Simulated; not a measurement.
## Step by step: cohesive energy of Pt (fcc, Fm-3m) (energy to part it into free atoms)

Subject: the cohesive energy of Pt (fcc, Fm-3m) (energy to part it into free atoms). Reaction: Pt (fcc) → Pt (atom). The value is per atom of the solid.

An isolated Pt atom (triplet) in a box of 11 × 11 × 12 Å.

Setting: static, neutral cells (PAW) whose structures rest at the PBE level. The program runs with its PAW set soft_1. A dispersion term (D3(BJ), or D4 for r2SCAN) was computed beside these levels and is taken off wherever the name lacks it. Spin-orbit coupling is left out.

Total energies of the cells in eV, at zero smearing width. They compare only within one column; the weights balance every element.

| cell | atoms | weight | PBE |
|---|---|---|---|
| Pt (fcc) | 1 | −1 | -12524.70942 |
| Pt (atom) | 1 | +1 | -12519.17358 |

PBE: − (-12524.70942) + (-12519.17358) = 5.536 eV; dividing by the one atom gives 5.54 eV/atom.
